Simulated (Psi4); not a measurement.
**B3LYP/def2-QZVPP (density fitting, sweep point 6) run of CH3AlO (SMILES [CH3][Al]=[O])**

Aim: the vertical singlet–triplet gap of CH3AlO at B3LYP/def2-QZVPP (density fitting, sweep point 6), from 2 runs. Input form: a Python script.

The results are computed with Psi4 1.11.

## Step 1: The system as given

The species is CH3AlO (6 atoms), meant as a singlet with charge 0. SMILES: `[CH3][Al]=[O]`. The coordinates come from a PBE0-D4/def2-TZVP relaxation.

Bond lengths: C1–Al2 1.935 Å, Al2–O3 1.596 Å, C1–H4 1.092 Å, C1–H5 1.092 Å, C1–H6 1.092 Å. Angles: C1–Al2–O3 180.0°, Al2–C1–H4 110.5°, Al2–C1–H5 110.5°, Al2–C1–H6 110.5°, H4–C1–H5 108.4°, H4–C1–H6 108.4°, H5–C1–H6 108.4°.

## Step 2: A single-point energy at B3LYP/def2-QZVPP (density fitting, sweep point 6)

calc.py reads:

```python
import psi4

psi4.set_memory(1600000000)
psi4.set_num_threads(1)
psi4.set_output_file('ch3alo.out', False)

m = psi4.geometry("""
0 1
C     -0.412500     0.498200    -0.315400
Al     0.696700    -0.841400     0.532500
O      1.611700    -1.946300     1.232100
H      0.065200     1.479100    -0.263900
H     -1.383600     0.560900     0.180800
H     -0.577400     0.249400    -1.366100
symmetry c1
""")

options = {'basis': 'def2-QZVPP', 'puream': True, 'scf_type': 'df', 'dft_radial_points': 99, 'dft_spherical_points': 590}
psi4.set_options(options)

e = psi4.energy('B3LYP')
print(f'total energy {e:.8f} hartree = {e * 27.211386:.5f} eV')
```

On the command line:

```console
$ python calc.py
```

ch3alo.out, shortened:

```text
[...]
  Running in c1 symmetry.
[...]
  Nuclear repulsion =   83.909553177892164
[...]
  Multiplicity = 1
[...]
  Nalpha       = 15
  Nbeta        = 15
[...]
    Number of basis functions: 274
[...]
   @DF-RKS iter   1:  -356.92832725787503   -1.68921e-01   4.78147e-03 DIIS/ADIIS
[...]
   @DF-RKS iter  11:  -357.66183300512830   -2.39997e-08   8.03593e-08 DIIS
[...]
    Orbital Energies [Eh]
    ---------------------
    Doubly Occupied:
       1A    -56.022525     2A    -19.051068     3A    -10.199497
       4A     -4.131196     5A     -2.686271     6A     -2.686271
       7A     -2.677030     8A     -0.846046     9A     -0.728657
      10A     -0.445484    11A     -0.445462    12A     -0.385335
      13A     -0.289676    14A     -0.259281    15A     -0.259281
[...]
  @DF-RKS Final Energy:  -357.66183300512830
   => Energetics <=
    Nuclear Repulsion Energy =             83.9095531778921639
    One-Electron Energy =                -661.3616917015220906
    Two-Electron Energy =                 247.1108945161152235
    DFT Exchange-Correlation Energy =     -27.3205889976135019
    Empirical Dispersion Energy =           0.0000000000000000
    VV10 Nonlocal Energy =                  0.0000000000000000
    Total Energy =                       -357.6618330051283010
[...]
 Multipole Moments:
 ------------------------------------------------------------------------------------
     Multipole            Electronic (a.u.)      Nuclear  (a.u.)        Total (a.u.)
 ------------------------------------------------------------------------------------
 L = 1.  Multiply by 2.5417464519 to convert [e a0] to [Debye]
 Dipole X            :          2.3228928           -3.6445458           -1.3216529
 Dipole Y            :         -2.8053695            4.4012802            1.5959107
 Dipole Z            :          1.7753429           -2.7858595           -1.0105166
 Magnitude           :                                                    2.3053940
[...]
```

Standard output:

```text
total energy -357.66183301 hartree = -9732.47420 eV
```

Run time: 59 s. Hardware: 1 thread of Intel Xeon Platinum 8259CL at 2.50GHz (Skylake/Cascade Lake), shared host; peak memory 1.1 GiB.

## Step 3: The triplet, same level

ch3alo.py reads:

```python
import psi4

psi4.set_memory(1600000000)
psi4.set_num_threads(1)
psi4.set_output_file('output.dat', False)

geom = psi4.geometry("""
0 3
C     -0.412500     0.498200    -0.315400
Al     0.696700    -0.841400     0.532500
O      1.611700    -1.946300     1.232100
H      0.065200     1.479100    -0.263900
H     -1.383600     0.560900     0.180800
H     -0.577400     0.249400    -1.366100
symmetry c1
""")

psi4.set_options({
    'basis': 'def2-QZVPP',
    'reference': 'uks',
    'puream': True,
    'scf_type': 'df',
    'dft_radial_points': 99,
    'dft_spherical_points': 590,
    'maxiter': 150,
})

e_tot = psi4.energy("b3lyp")
print(f'total energy {e_tot:.8f} hartree = {e_tot * 27.211386:.5f} eV')
```

On the command line:

```console
$ python ch3alo.py
```

output.dat, shortened:

```text
[...]
  Running in c1 symmetry.
[...]
  Nuclear repulsion =   83.909553177892164
[...]
  Multiplicity = 3
[...]
  Nalpha       = 16
  Nbeta        = 14
[...]
    Number of basis functions: 274
[...]
   @DF-UKS iter   1:  -357.04653032469855   -2.87124e-01   3.75400e-03 DIIS/ADIIS
[...]
   @DF-UKS iter   9:  -357.52905031994021   -1.83720e-07   5.61072e-07 DIIS
[...]
   @S^2 Observed:                2.003446074E+00
[...]
    Orbital Energies [Eh]
    ---------------------
    Alpha Occupied:
       1A    -56.043543     2A    -19.187559     3A    -10.156777
       4A     -4.147914     5A     -2.702923     6A     -2.701195
       7A     -2.695733     8A     -1.001761     9A     -0.699654
      10A     -0.443439    11A     -0.433915    12A     -0.414233
      13A     -0.413801    14A     -0.377485    15A     -0.348638
      16A     -0.140727
    Alpha Virtual:
      17A     -0.059823    18A     -0.050008    19A      0.019908
      20A      0.051627    21A      0.053115    22A      0.058725
      23A      0.078590    24A      0.079534    25A      0.098470
[...]
  @DF-UKS Final Energy:  -357.52905031994021
   => Energetics <=
    Nuclear Repulsion Energy =             83.9095531778921639
    One-Electron Energy =                -660.3194059428847140
    Two-Electron Energy =                 246.1775572673209354
    DFT Exchange-Correlation Energy =     -27.2967548222685572
    Empirical Dispersion Energy =           0.0000000000000000
    VV10 Nonlocal Energy =                  0.0000000000000000
    Total Energy =                       -357.5290503199402110
[...]
 Multipole Moments:
 ------------------------------------------------------------------------------------
     Multipole            Electronic (a.u.)      Nuclear  (a.u.)        Total (a.u.)
 ------------------------------------------------------------------------------------
 L = 1.  Multiply by 2.5417464519 to convert [e a0] to [Debye]
 Dipole X            :          3.2868590           -3.6445458           -0.3576868
 Dipole Y            :         -3.9712420            4.4012802            0.4300382
 Dipole Z            :          2.5147576           -2.7858595           -0.2711019
 Magnitude           :                                                    0.6215858
[...]
```

Standard output:

```text
total energy -357.52905032 hartree = -9728.86099 eV
```

Run time: 82 s. Hardware: 1 thread of Intel Xeon Platinum 8259CL at 2.50GHz (Skylake/Cascade Lake), shared host; peak memory 1.1 GiB.

## Step 4: Results

At B3LYP/def2-QZVPP (density fitting, sweep point 6):

| quantity | value |
| --- | --- |
| singlet: total energy | -357.66183 Eh |
| singlet: dipole moment | 5.86 D |
| singlet: HOMO energy | -7.06 eV |
| singlet: LUMO energy | -1.90 eV |
| singlet: HOMO–LUMO gap | 5.15 eV |
| triplet: total energy | -357.52905 Eh |
| triplet: dipole moment | 1.58 D |
| triplet: HOMO energy (highest over α and β) | -3.83 eV |
| triplet: ⟨S²⟩ | 2.003 |
| vertical energy of the triplet above the singlet | 3.613 eV |

What this shows: At this shape the triplet lies 3.61 eV (83 kcal/mol) above the singlet.
